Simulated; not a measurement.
Job for the program: R-PBE/def2-TZVPPD on SiH4 (SMILES [SiH4]) with ghost functions, monomers drawn apart or pushed together. Files ending in .json are basis or fitting sets from the Basis Set Exchange.

Input:
```yaml
crystal:
  periodic: [false, false, false]
  atoms:
    - {symbol: Si, position_ang: [0.10655027, -0.31917526, 0.64220098]}
    - {symbol: H, position_ang: [-0.27518128, -0.53061173, -0.77427612]}
    - {symbol: H, position_ang: [0.68623971, -1.55908719, 1.19231386]}
    - {symbol: H, position_ang: [-1.14324738, 0.00998596, 1.38020952]}
    - {symbol: H, position_ang: [1.04486590, 0.81481815, 0.74117111]}
basis:
  gaussian:
    orbitals: def2-TZVPPD.json
    ghost_atoms:
      - {symbol: O, position_ang: [0.89258600, 0.29208037, 4.47712256]}
      - {symbol: C, position_ang: [0.01941637, 0.57660925, 5.24893587]}
      - {symbol: O, position_ang: [-1.27455870, 0.71790242, 4.93635537]}
      - {symbol: H, position_ang: [0.16772731, 0.75985405, 6.32062810]}
      - {symbol: H, position_ang: [-1.37369586, 0.54932944, 3.98085160]}
hamiltonian:
  xc: {name: PBE}
scf: {lower_state_search: off}
```

The log:

```
WARN dft: RAYON_NUM_THREADS=2 ignored (pool sized by the plan → 2); use --threads N
Functional definition: PBE
these checks for a lower state are left out or cut short: stability, starts, cluster_reference, orbital_swaps, neighbouring_geometries, increment
integrals: 0.18 GiB planned
1165 factors; their error is unknown
mean field: 1.26 GiB planned
mean field evaluation 1: about -7937.2956 eV, gradient 1.4e1 eV
mean field evaluation 2: about -7937.9109 eV, gradient 8.2e0 eV
mean field evaluation 4: about -7938.1609 eV, gradient 1.4e-1 eV
mean field evaluation 8: about -7938.1469 eV, gradient 2.7e-1 eV
mean field evaluation 16: about -7938.1470 eV, gradient 3.2e-6 eV
mean field -7938.14696411 eV, -291.7215202619 hartree, gradient 3.2e-6 eV, S^2 0.000000; 0 other end points of the search recorded, 0 dependent functions left out
reference -7938.14700358 eV, -291.7215217122 hartree; 9, 9 occupied and 258, 258 virtual orbitals, 1165 factors
Total energy: -7938.14700358 eV, -291.7215217122 hartree
Checks for a lower state left out: stability, starts, cluster_reference, orbital_swaps, neighbouring_geometries, increment
```

The run converged.

Cost: very roughly 3 core-seconds.
